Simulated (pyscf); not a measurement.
**Multi-bond step: H₃C–CH₂–Zn–OH → ethylene (H₂C=CH₂) + Zn [singlet] + water (H₂O)**

Gas phase, singlet surface, charge 0. Bonds broken: C1–H10, C2–Zn3, Zn3–O4. Bonds formed: O4–H10. Optimised with ωB97X-D3(BJ)/def2-SVP in PySCF.

Transition state (Å):

```xyz
10

C      0.3885     0.8138     0.2969
C      0.8599     0.3073     1.5696
Zn     0.0156    -1.6230     1.3317
O     -0.9461    -1.3264    -0.4843
H     -0.5113    -1.7044    -1.2579
H      1.1700     0.9962    -0.4563
H     -0.3717     1.6069     0.3566
H      0.3954     0.6683     2.4951
H      1.9277     0.1012     1.7092
H     -0.4319    -0.2879    -0.3279
```

One imaginary mode, 1629i cm⁻¹; descent along it reached the two sides named, in the forms told below.

```tsv
bond	change	reactant side (Å)	saddle	product side
C1–H10	breaks	1.103	1.509	2.554
C2–Zn3	breaks	1.938	2.120	3.7
Zn3–O4	breaks	1.779	2.076	2.6
O4–H10	forms	4.5	1.169	0.969
```

Electronic energies relative to the reactant's lowest structure found, which keeps one soft imaginary mode of 26i cm⁻¹ (kcal/mol):

```json
[
 {"level": "ωB97X-D3(BJ)/def2-TZVP", "barrier": "75.8", "reaction energy": "+39.7", "reverse barrier": "36.1"},
 {"level": "PBE/def2-TZVP", "barrier": "58.1", "reaction energy": "+32.5", "reverse barrier": "25.6"},
 {"level": "r²SCAN/def2-TZVP", "barrier": "62.9", "reaction energy": "+39.1", "reverse barrier": "23.8"},
 {"level": "B3LYP-D3(BJ)/def2-TZVP", "barrier": "63.6", "reaction energy": "+27.6", "reverse barrier": "36.0"},
 {"level": "PBE0-D3(BJ)/def2-TZVP", "barrier": "65.1", "reaction energy": "+36.0", "reverse barrier": "29.1"},
 {"level": "M06-2X/def2-TZVP", "barrier": "66.5", "reaction energy": "+30.8", "reverse barrier": "35.7"},
 {"level": "ωB97M-D3(BJ)/def2-TZVP", "barrier": "71.8", "reaction energy": "+31.2", "reverse barrier": "40.6"},
 {"level": "HF/def2-TZVP", "barrier": "87.2", "reaction energy": "+16.8", "reverse barrier": "70.4"}
]
```

With ωB97M-D3(BJ)/def2-TZVP energies and thermal terms (ideal gas, 1 atm, RRHO with modes under 100 cm⁻¹ raised to 100, one conformer, R ln 2 for chiral ones without a mode under 150 cm⁻¹), in kcal/mol:

| T (K) | ΔH‡ | ΔG‡ | ΔH | ΔG |
|---|---|---|---|---|
| 298 | 67.9 | 69.2 | +29.7 | +13.3 |
| 600 | 67.8 | 70.6 | +29.1 | -3.2 |
| 900 | 67.7 | 72.1 | +27.8 | -19.1 |
| 1200 | 67.5 | 73.6 | +26.4 | -34.5 |

On the product side the descent ends in a complex (not fully relaxed); the reaction energies and reverse barriers above refer to the separated species. This is the saddle that the search found; another between the same sides may lie lower. The restricted solution at the saddle is unstable towards spin polarisation, so biradical character is likely there and the barriers, forward and reverse, are less safe than the reaction energies. Elements up to Kr have no core potential and no relativistic terms here.
